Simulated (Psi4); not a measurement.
**doublet [BPH6]−: levels of theory compared**

Wanted: a comparison of 5 runs (UB2PLYP/def2-SVPD, UBLYP/def2-SVPD, UCAM-B3LYP/def2-SVPD, UPBE/def2-SVPD, UTPSS/def2-SVPD) of doublet [BPH6]−. 

The calculation is run with Psi4 1.11.

1 further run of the same task is left out (it didn't finish).

### 1 The structure to begin with

The species is [BPH6]− (8 atoms), meant as a doublet with charge -1. As SMILES of the parent species, `[BH3-][PH3+]`. The coordinates come from a PBE0-D4/def2-TZVP relaxation. That shape belongs to the parent species and isn't relaxed for this state.

Bond lengths: B1–P2 1.910 Å, B1–H3 1.209 Å, B1–H4 1.209 Å, B1–H5 1.209 Å, P2–H6 1.408 Å, P2–H7 1.409 Å, P2–H8 1.408 Å. Some angles: B1–P2–H6 118.0°, B1–P2–H7 118.1°, B1–P2–H8 118.0°, P2–B1–H3 103.8°, P2–B1–H4 103.8°, P2–B1–H5 103.8°, H6–P2–H7 99.7°, H6–P2–H8 99.7°, H7–P2–H8 99.7°, H3–B1–H4 114.5°.

### 2 A single-point energy at UB2PLYP/def2-SVPD (density fitting for correlation) (run 1)

Input file bh6p.xyz:

```xyz
8
BH6P
B     -0.556100     0.227200    -0.914000
P      0.433900    -0.181600     0.667700
H     -1.693400     0.343100    -0.520100
H     -0.367800    -0.730200    -1.628000
H     -0.055500     1.254200    -1.309900
H      0.418800     0.755700     1.718800
H      1.823100    -0.380300     0.547100
H      0.089200    -1.345200     1.382600
```

Input file job.py:

```python
import psi4

psi4.set_memory(1600000000)
psi4.set_num_threads(1)
psi4.core.set_output_file('bh6p.out', False)

with open('bh6p.xyz') as f:
    atoms = ''.join(f.readlines()[2:])
geom = psi4.geometry('-1 2\n' + atoms + 'symmetry c1')

psi4.set_options({
    'basis': 'def2-SVPD',
    'reference': 'uks',
    'puream': True,
    'e_convergence': 1e-09,
    'd_convergence': 1e-08,
    'scf_type': 'pk',
    'dft_radial_points': 99,
    'dft_spherical_points': 590,
    'num_frozen_docc': 6,
    'maxiter': 100,
})

E = psi4.energy("b2plyp", molecule=geom)
print('E =', round(E, 9))
```

Run with:

```sh
$ python job.py
```

bh6p.out:

```text
[...]
  Running in c1 symmetry.
[...]
  Nuclear repulsion =   59.544517156228110
[...]
  Multiplicity = 2
[...]
  Nalpha       = 14
  Nbeta        = 13
[...]
    Number of basis functions: 92
[...]
   @UKS iter   1:  -369.04505483527583   -4.54366e-02   5.85327e-03 ADIIS/DIIS
[...]
   @UKS iter  15:  -369.33024943967422   -3.75167e-12   4.04338e-09 DIIS
[...]
   @S^2 Observed:                7.508818987E-01
[...]
    Orbital Energies [Eh]
    ---------------------
    Alpha Occupied:
       1A    -78.131896     2A     -6.885824     3A     -6.816944
       4A     -4.871495     5A     -4.871495     6A     -4.868920
       7A     -0.620460     8A     -0.418265     9A     -0.321480
      10A     -0.321458    11A     -0.207697    12A     -0.201478
      13A     -0.201467    14A      0.089800
    Alpha Virtual:
      15A      0.180733    16A      0.223885    17A      0.223892
      18A      0.263893    19A      0.263908    20A      0.265938
      21A      0.287193    22A      0.287203    23A      0.302131
      24A      0.308836    25A      0.308846    26A      0.345481
[...]
  @UKS Final Energy:  -369.33024943967422
   => Energetics <=
    Nuclear Repulsion Energy =             59.5445171562281104
    One-Electron Energy =                -630.2784025959140308
    Two-Electron Energy =                 215.5547139816881383
    DFT Exchange-Correlation Energy =     -14.1510779816764867
    Empirical Dispersion Energy =           0.0000000000000000
    VV10 Nonlocal Energy =                  0.0000000000000000
    Total Energy =                       -369.3302494396742759
[...]
 Multipole Moments:
 ------------------------------------------------------------------------------------
     Multipole            Electronic (a.u.)      Nuclear  (a.u.)        Total (a.u.)
 ------------------------------------------------------------------------------------
 L = 1.  Multiply by 2.5417464519 to convert [e a0] to [Debye]
 Dipole X            :          0.9547249           -0.2562415            0.6984834
 Dipole Y            :         -0.3944904            0.1061634           -0.2883271
 Dipole Z            :          1.5245556           -0.4084037            1.1161519
 Magnitude           :                                                    1.3478897
[...]
```

The script printed:

```text
E = -369.42376726
```

Wall time 49 s (1 thread of Intel Xeon Platinum 8259CL at 2.50GHz (Skylake/Cascade Lake), shared host); peak memory 0.93 GiB.

### 3 Energy and gradient at UBLYP/def2-SVPD (run 2)

bh6p.xyz is that of step 2.

Input file bh6p.py:

```python
import psi4

psi4.set_memory(1600000000)
psi4.set_num_threads(1)
psi4.core.set_output_file('bh6p.out', False)

with open('bh6p.xyz') as f:
    atoms = ''.join(f.readlines()[2:])
molecule = psi4.geometry('-1 2\n' + atoms + 'symmetry c1\nno_reorient\nno_com')

psi4.set_options({
    'basis': 'def2-SVPD',
    'reference': 'uks',
    'puream': True,
    'e_convergence': 1e-09,
    'd_convergence': 1e-08,
    'scf_type': 'pk',
    'dft_radial_points': 99,
    'dft_spherical_points': 590,
    'maxiter': 100,
})

E, wfn = psi4.gradient('blyp', molecule=molecule, return_wfn=True)
psi4.oeprop(wfn, 'LOWDIN_CHARGES', 'MAYER_INDICES', 'DIPOLE')
print('gradient / Eh bohr^-1')
print(E.np.round(6))
print(f'energy = {wfn.energy():.10f} Eh')
for k, v in sorted(psi4.core.scalar_variables().items()):
    print(f'{k:45s} {v:18.10f}')
```

Run with:

```sh
$ python bh6p.py
```

bh6p.out, cut to the lines that bear on the results:

```text
[...]
  Running in c1 symmetry.
[...]
  Nuclear repulsion =   59.544517156228117
[...]
  Multiplicity = 2
[...]
  Nalpha       = 14
  Nbeta        = 13
[...]
    Number of basis functions: 92
[...]
   @UKS iter   1:  -369.00454587504817    2.71418e-01   8.61129e-03 ADIIS/DIIS
[...]
   @UKS iter  13:  -369.56767384114852   -1.81899e-11   4.12061e-09 DIIS
[...]
   @S^2 Observed:                7.503771479E-01
[...]
  @UKS Final Energy:  -369.56767384114852
   => Energetics <=
    Nuclear Repulsion Energy =             59.5445171562281175
    One-Electron Energy =                -630.3547779813574152
    Two-Electron Energy =                 230.8238137999090327
    DFT Exchange-Correlation Energy =     -29.5812268159282894
    Empirical Dispersion Energy =           0.0000000000000000
    VV10 Nonlocal Energy =                  0.0000000000000000
    Total Energy =                       -369.5676738411485189
[...]
  -Total Gradient:
     Atom            X                  Y                   Z
    ------   -----------------  -----------------  -----------------
       1        0.000390588353    -0.000187835374     0.000625340166
       2        0.001566018147    -0.000605894740     0.002552880697
       3        0.005997134280    -0.001120688599     0.001108282451
       4        0.000909647726     0.003011185492     0.005357354358
       5       -0.000275086801    -0.004609837833     0.004133251119
       6        0.002437796311    -0.014828877162    -0.012062373923
       7       -0.018346088035     0.002025247213     0.005331256513
       8        0.007320164591     0.016316639792    -0.007046072501
[...]
 Multipole Moments:
 ------------------------------------------------------------------------------------
     Multipole            Electronic (a.u.)      Nuclear  (a.u.)        Total (a.u.)
 ------------------------------------------------------------------------------------
 L = 1.  Multiply by 2.5417464519 to convert [e a0] to [Debye]
 Dipole X            :         -7.0441883            7.4500563            0.4058680
 Dipole Y            :          3.0320204           -3.1949600           -0.1629396
 Dipole Z            :         -9.9537121           10.6504964            0.6967843
 Magnitude           :                                                    0.8226704
[...]
```

On the terminal:

```text
gradient / Eh bohr^-1
[[ 0.000391 -0.000188  0.000625]
 [ 0.001566 -0.000606  0.002553]
 [ 0.005997 -0.001121  0.001108]
 [ 0.00091   0.003011  0.005357]
 [-0.000275 -0.00461   0.004133]
 [ 0.002438 -0.014829 -0.012062]
 [-0.018346  0.002025  0.005331]
 [ 0.00732   0.016317 -0.007046]]
energy = -369.5676738411 Eh
CURRENT ENERGY                                   -369.5676738411
CURRENT REFERENCE ENERGY                         -369.5676738411
DD SOLVATION ENERGY                                 0.0000000000
DFT FUNCTIONAL TOTAL ENERGY                      -369.5676738411
DFT TOTAL ENERGY                                 -369.5676738411
DFT VV10 ENERGY                                     0.0000000000
DFT XC ENERGY                                     -29.5812268159
GRID ELECTRONS ALPHA                               13.9999979858
GRID ELECTRONS BETA                                12.9999999949
GRID ELECTRONS TOTAL                               26.9999979807
NUCLEAR REPULSION ENERGY                           59.5445171562
ONE-ELECTRON ENERGY                              -630.3547779814
PCM POLARIZATION ENERGY                             0.0000000000
PE ENERGY                                           0.0000000000
SCF ITERATION ENERGY                             -369.5676738411
SCF ITERATIONS                                     13.0000000000
SCF TOTAL ENERGY                                 -369.5676738411
TWO-ELECTRON ENERGY                               230.8238137999
XC GRID RADIAL POINTS                              99.0000000000
XC GRID SPHERICAL POINTS                          590.0000000000
XC GRID TOTAL POINTS                           447212.0000000000
```

Wall time 57 s (1 thread of Intel Xeon Platinum 8259CL at 2.50GHz (Skylake/Cascade Lake), shared host); peak memory 0.94 GiB.

### 4 The energy at UCAM-B3LYP/def2-SVPD (run 3)

Input file run_ase.py:

```python
import numpy as np
from ase.calculators.psi4 import Psi4
from ase import Atoms

a = Atoms(['B', 'P', 'H', 'H', 'H', 'H', 'H', 'H'], positions=[
    [-0.556100, 0.227200, -0.914000],
    [0.433900, -0.181600, 0.667700],
    [-1.693400, 0.343100, -0.520100],
    [-0.367800, -0.730200, -1.628000],
    [-0.055500, 1.254200, -1.309900],
    [0.418800, 0.755700, 1.718800],
    [1.823100, -0.380300, 0.547100],
    [0.089200, -1.345200, 1.382600],
])
calc = Psi4(atoms=a, method='cam-b3lyp', basis='def2-SVPD', memory='1600MB', num_threads=1, charge=-1, multiplicity=2, label='bh6p', reference='uks')
calc.psi4.set_options({'puream': True, 'e_convergence': 1e-09, 'd_convergence': 1e-08, 'scf_type': 'pk', 'dft_radial_points': 99, 'dft_spherical_points': 590, 'maxiter': 100})
a.calc = calc

print(f'energy: {a.get_potential_energy():.6f} eV')
```

Run with:

```sh
$ python run_ase.py
```

bh6p.dat:

```text
[...]
  Running in c1 symmetry.
[...]
  Nuclear repulsion =   59.544517156228110
[...]
  Multiplicity = 2
[...]
  Nalpha       = 14
  Nbeta        = 13
[...]
    Number of basis functions: 92
[...]
   @UKS iter   1:  -369.26217486969529   -2.37486e-02   6.37402e-03 DIIS/ADIIS
[...]
   @UKS iter  15:  -369.58377425657710   -5.28644e-12   5.90507e-09 DIIS
[...]
   @S^2 Observed:                7.507102091E-01
[...]
    Orbital Energies [Eh]
    ---------------------
    Alpha Occupied:
       1A    -76.999521     2A     -6.603960     3A     -6.496215
       4A     -4.662679     5A     -4.662679     6A     -4.658720
       7A     -0.604253     8A     -0.411760     9A     -0.321810
      10A     -0.321790    11A     -0.214575    12A     -0.206802
      13A     -0.206791    14A      0.076204
    Alpha Virtual:
      15A      0.182111    16A      0.223183    17A      0.223188
      18A      0.264760    19A      0.264774    20A      0.267033
      21A      0.289974    22A      0.289985    23A      0.299348
      24A      0.309476    25A      0.309486    26A      0.346769
[...]
  @UKS Final Energy:  -369.58377425657710
   => Energetics <=
    Nuclear Repulsion Energy =             59.5445171562281104
    One-Electron Energy =                -630.4419971437380354
    Two-Electron Energy =                 223.4001282244687161
    DFT Exchange-Correlation Energy =     -22.0864224935358919
    Empirical Dispersion Energy =           0.0000000000000000
    VV10 Nonlocal Energy =                  0.0000000000000000
    Total Energy =                       -369.5837742565770441
[...]
 Multipole Moments:
 ------------------------------------------------------------------------------------
     Multipole            Electronic (a.u.)      Nuclear  (a.u.)        Total (a.u.)
 ------------------------------------------------------------------------------------
 L = 1.  Multiply by 2.5417464519 to convert [e a0] to [Debye]
 Dipole X            :          0.7851858           -0.2562415            0.5289443
 Dipole Y            :         -0.3244841            0.1061634           -0.2183207
 Dipole Z            :          1.2536950           -0.4084037            0.8452913
 Magnitude           :                                                    1.0207661
[...]
```

On the terminal:

```text
energy: -10056.886750 eV
```

Run time: 63 s. Hardware: 1 thread of Intel Xeon Platinum 8259CL at 2.50GHz (Skylake/Cascade Lake), shared host; peak memory 1 GiB.

Run 4 isn't shown in full; the table further down has it.

### 5 Energy and forces at UTPSS/def2-SVPD (run 5)

Input file bh6p.in:

```
memory 1600 MB

molecule mol {
  -1 2
  B     -0.556100     0.227200    -0.914000
  P      0.433900    -0.181600     0.667700
  H     -1.693400     0.343100    -0.520100
  H     -0.367800    -0.730200    -1.628000
  H     -0.055500     1.254200    -1.309900
  H      0.418800     0.755700     1.718800
  H      1.823100    -0.380300     0.547100
  H      0.089200    -1.345200     1.382600
  units angstrom
  symmetry c1
}

set reference uks
set puream true
set e_convergence 1e-09
set d_convergence 1e-08
set scf_type pk
set dft_radial_points 99
set dft_spherical_points 590
set maxiter 100

E, wfn = gradient("tpss/def2-SVPD", return_wfn=True)
oeprop(wfn, "QUADRUPOLE", "MULLIKEN_CHARGES", "MAYER_INDICES")
print_variables()
```

Run with:

```sh
$ psi4 bh6p.in bh6p.out -n 1
```

bh6p.out, cut to the lines that bear on the results:

```text
[...]
  Running in c1 symmetry.
[...]
  Nuclear repulsion =   59.544517156228110
[...]
  Multiplicity = 2
[...]
  Nalpha       = 14
  Nbeta        = 13
[...]
    Number of basis functions: 92
[...]
   @UKS iter   1:  -369.17043963460645    1.80878e-01   7.88195e-03 ADIIS/DIIS
[...]
   @UKS iter  14:  -369.65153452018450   -1.40972e-11   9.05578e-09 DIIS
[...]
   @S^2 Observed:                7.505629415E-01
[...]
  @UKS Final Energy:  -369.65153452018450
   => Energetics <=
    Nuclear Repulsion Energy =             59.5445171562281104
    One-Electron Energy =                -630.2609262681781956
    Two-Electron Energy =                 230.7403477356365329
    DFT Exchange-Correlation Energy =     -29.6754731438709953
    Empirical Dispersion Energy =           0.0000000000000000
    VV10 Nonlocal Energy =                  0.0000000000000000
    Total Energy =                       -369.6515345201844980
[...]
  -Total Gradient:
     Atom            X                  Y                   Z
    ------   -----------------  -----------------  -----------------
       1        0.000100449896    -0.000068167502     0.000165134274
       2       -0.000684271390     0.000325651898    -0.001033152123
       3        0.003335065480    -0.000743568853     0.001368019091
       4        0.000954740328     0.001194871009     0.003354911315
       5        0.000407648452    -0.002371765717     0.002781155746
       6        0.002406787611    -0.010868522454    -0.007550594843
       7       -0.012409258765     0.001168779921     0.004868343304
       8        0.005887097213     0.011363887843    -0.003957932181
[...]
 Multipole Moments:
 ------------------------------------------------------------------------------------
     Multipole            Electronic (a.u.)      Nuclear  (a.u.)        Total (a.u.)
[...]
  Mulliken Charges: (a.u.)
   Center  Symbol    Alpha    Beta     Spin     Total
       1     B     3.09029  3.09916 -0.00886 -1.18945
       2     P     8.60579  7.77867  0.82712 -1.38446
       3     H     0.47742  0.36440  0.11302  0.15818
       4     H     0.47729  0.36433  0.11296  0.15837
       5     H     0.47738  0.36440  0.11299  0.15822
       6     H     0.29069  0.34300 -0.05231  0.36630
       7     H     0.29052  0.34302 -0.05250  0.36645
       8     H     0.29060  0.34302 -0.05242  0.36638
   Total alpha = 14.00000, Total beta = 13.00000, Total charge = -1.00000
[...]
```

It took 2.4 min on 1 thread of Intel Xeon Platinum 8259CL at 2.50GHz (Skylake/Cascade Lake), shared host; peak memory 0.95 GiB.

### 6 The series

| run | level | task | fitting correlation | energy (Eh) | HOMO energy (eV) | LUMO energy (eV) | ⟨S²⟩ | wall time |
| --- | --- | --- | --- | --- | --- | --- | --- | --- |
| 1 | UB2PLYP/def2-SVPD (density fitting for correlation) | energy | density fitting | -369.423767 | 2.44 | 4.70 | 0.751 | 49 s |
| 2 | UBLYP/def2-SVPD | gradient | – | -369.567674 | 3.11 | 3.55 | 0.750 | 57 s |
| 3 | UCAM-B3LYP/def2-SVPD | energy | – | -369.583774 | 2.07 | 4.57 | 0.751 | 63 s |
| 4 | UPBE/def2-SVPD | energy | – | -369.391557 | 2.94 | 3.48 | 0.751 | 52 s |
| 5 | UTPSS/def2-SVPD | gradient | – | -369.651535 | 3.00 | 3.50 | 0.751 | 2.4 min |

### 7 What came out

| quantity | value |
| --- | --- |
| run 5: total energy | -369.65153 Eh |
| run 5: HOMO energy (highest over α and β) | 3.00 eV |
| run 5: LUMO energy (lowest over α and β) | 3.50 eV |
| run 5: ⟨S²⟩ | 0.751 |
| run 5: largest force on an atom | 0.692 eV/Å |

Totals of different functionals can't be ranked against each other. In runs 1, 2, 3, 4, 5 the HOMO lies above zero, so the outermost electron may be held by the basis alone. All runs together took 6.1 min, the longest 2.4 min.
